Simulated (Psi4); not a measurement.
# NS (Mononitrogen monosulfide): UM06-L/cc-pV5Z (density fitting, sweep point 4)

Aim: the vertical ionisation energy of NS (Mononitrogen monosulfide) at UM06-L/cc-pV5Z (density fitting, sweep point 4), from 2 runs. 

The calculation is run with Psi4 1.11.

## (1) The structure to begin with

NS has 2 atoms, charge 0, and is taken as a doublet. SMILES: `[N]=S`. The coordinates come from a GFN2-xTB relaxation.

Bond lengths: N1–S2 1.463 Å.

## (2) The energy at UM06-L/cc-pV5Z (density fitting, sweep point 4)

Input file calc.py:

```python
import psi4

psi4.set_memory(1600000000)
psi4.set_num_threads(1)
psi4.set_output_file('output.dat', False)

mol = psi4.geometry("""
0 2
N      0.000000     0.000000     0.000000
S      0.000000     0.000000     1.463180
symmetry c1
""")

psi4.set_options(dict(reference='uks', puream=True, scf_type='df', dft_radial_points=99, dft_spherical_points=590, maxiter=150))

energy_value = psi4.energy('m06-l/cc-pV5Z')
print('E =', round(energy_value, 9))
```

Command:

```bash
python calc.py
```

output.dat (excerpt; [...] marks lines left out):

```text
[...]
  Running in c1 symmetry.
[...]
  Nuclear repulsion =   40.506190349129973
[...]
  Multiplicity = 2
[...]
  Nalpha       = 12
  Nbeta        = 11
[...]
    Number of basis functions: 186
[...]
   @DF-UKS iter   1:  -452.60150203238061    3.94187e-02   4.54292e-03 DIIS/ADIIS
[...]
   @DF-UKS iter  10:  -452.90177334382219   -3.98311e-07   6.85814e-07 DIIS
[...]
   @S^2 Observed:                7.544817846E-01
[...]
    Orbital Energies [Eh]
    ---------------------
    Alpha Occupied:
       1A    -88.598405     2A    -14.239869     3A     -7.959246
       4A     -5.869023     5A     -5.865167     6A     -5.863914
       7A     -0.917675     8A     -0.574198     9A     -0.380703
      10A     -0.376040    11A     -0.353978    12A     -0.175764
    Alpha Virtual:
      13A     -0.161181    14A      0.019207    15A      0.149233
      16A      0.163577    17A      0.168671    18A      0.169648
      19A      0.210043    20A      0.215704    21A      0.249723
      22A      0.269078    23A      0.271050    24A      0.334574
      25A      0.336800    26A      0.437203    27A      0.603820
[...]
  @DF-UKS Final Energy:  -452.90177334382219
   => Energetics <=
    Nuclear Repulsion Energy =             40.5061903491299731
    One-Electron Energy =                -704.1775450002373873
    Two-Electron Energy =                 243.3121381460343855
    DFT Exchange-Correlation Energy =     -32.5425568387491424
    Empirical Dispersion Energy =           0.0000000000000000
    VV10 Nonlocal Energy =                  0.0000000000000000
    Total Energy =                       -452.9017733438221853
[...]
 Multipole Moments:
 ------------------------------------------------------------------------------------
     Multipole            Electronic (a.u.)      Nuclear  (a.u.)        Total (a.u.)
 ------------------------------------------------------------------------------------
 L = 1.  Multiply by 2.5417464519 to convert [e a0] to [Debye]
 Dipole X            :          0.0000000            0.0000000            0.0000000
 Dipole Y            :          0.0000000            0.0000000            0.0000000
 Dipole Z            :          0.6702758            0.0147157            0.6849916
 Magnitude           :                                                    0.6849916
[...]
```

The script printed:

```text
E = -452.901773344
```

It took 35 s on 1 thread of Intel Xeon Platinum 8488C (Sapphire Rapids), shared host; peak memory 1.3 GiB.

## (3) The singlet cation, same level

Input file job.py:

```python
import psi4

psi4.set_memory(1600000000)
psi4.set_num_threads(1)
psi4.set_output_file('output.dat', False)

m = psi4.geometry("""
1 1
N      0.000000     0.000000     0.000000
S      0.000000     0.000000     1.463180
units angstrom
symmetry c1
""")

psi4.set_options(dict(basis='cc-pV5Z', puream=True, scf_type='df', dft_radial_points=99, dft_spherical_points=590))

e_tot = psi4.energy("m06-l")
print(f'm06-l energy: {e_tot:.10f} Eh')
```

Command:

```bash
python job.py
```

output.dat (excerpt; [...] marks lines left out):

```text
[...]
  Running in c1 symmetry.
[...]
  Nuclear repulsion =   40.506190349129973
[...]
  Multiplicity = 1
[...]
  Nalpha       = 11
  Nbeta        = 11
[...]
    Number of basis functions: 186
[...]
   @DF-RKS iter   1:  -452.32019269697895    3.20728e-01   4.06091e-03 DIIS/ADIIS
[...]
   @DF-RKS iter   9:  -452.57509724002188   -1.10201e-08   6.62464e-08 DIIS
[...]
    Orbital Energies [Eh]
    ---------------------
    Doubly Occupied:
       1A    -88.979589     2A    -14.619597     3A     -8.335624
       4A     -6.243519     5A     -6.243519     6A     -6.239504
       7A     -1.253379     8A     -0.900975     9A     -0.698952
      10A     -0.698952    11A     -0.669984
[...]
  @DF-RKS Final Energy:  -452.57509724002188
   => Energetics <=
    Nuclear Repulsion Energy =             40.5061903491299731
    One-Electron Energy =                -696.0148684951627729
    Two-Electron Energy =                 235.1097722580811933
    DFT Exchange-Correlation Energy =     -32.1761913520702549
    Empirical Dispersion Energy =           0.0000000000000000
    VV10 Nonlocal Energy =                  0.0000000000000000
    Total Energy =                       -452.5750972400218757
[...]
 Multipole Moments:
 ------------------------------------------------------------------------------------
     Multipole            Electronic (a.u.)      Nuclear  (a.u.)        Total (a.u.)
 ------------------------------------------------------------------------------------
 L = 1.  Multiply by 2.5417464519 to convert [e a0] to [Debye]
 Dipole X            :         -0.0000000            0.0000000           -0.0000000
 Dipole Y            :          0.0000000            0.0000000            0.0000000
 Dipole Z            :          0.7353906            0.0147157            0.7501063
 Magnitude           :                                                    0.7501063
[...]
```

Standard output:

```text
m06-l energy: -452.5750972400 Eh
```

It took 20 s on 1 thread of Intel Xeon Platinum 8488C (Sapphire Rapids), shared host; peak memory 1.3 GiB.

## (4) Summary of results

Level: UM06-L/cc-pV5Z (density fitting, sweep point 4).

```
                                          quantity          value
                          doublet NS: total energy  -452.90177 Eh
                         doublet NS: dipole moment         1.74 D
    doublet NS: HOMO energy (highest over α and β)       -4.78 eV
     doublet NS: LUMO energy (lowest over α and β)       -4.39 eV
                                  doublet NS: ⟨S²⟩          0.754
                      singlet cation: total energy  -452.57510 Eh
                       singlet cation: HOMO energy      -18.23 eV
                       singlet cation: LUMO energy      -13.02 eV
                     singlet cation: HOMO–LUMO gap        5.21 eV
vertical ionisation energy (to the singlet cation)       8.889 eV
```

What this shows: The vertical ionisation energy comes to 8.89 eV (205 kcal/mol). Only the singlet of the ionised species was computed; a triplet could lie lower.
